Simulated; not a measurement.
Spin states of BH, started from a rough parent molecule geometry. Each multiplicity (1, 3) was relaxed separately from this start (or a copy with other small noise):

```xyz
2

B      0.2938     0.1309    -0.4622
H     -0.2938    -0.1309     0.4622
```

Charge 0. Energies are electronic, without zero-point terms. Runs at multiplicity 5 are not shown (unconverged, doubtful or too high), so this orders the listed states alone. The multiplicity alone is fixed; the spatial state is the one that the search reached.

Results with r2SCAN/def2-TZVP (unrestricted):

```csv
state,ΔE (kcal/mol),<S²>,point group,bonding,Hessian
broken-symmetry M_S = 0 state,0.0,0.39,C∞v,same bonds,minimum
triplet,17.0,2.00,C∞v,same bonds,minimum
```

- broken-symmetry M_S = 0 state: Bonds (Å): B1–H2 1.230.
- triplet: Distances (Å): B1–H2 1.194.

broken-symmetry M_S = 0 state: With <S²> = 0.39, this M_S = 0 solution mixes singlet and triplet and is not a pure singlet.
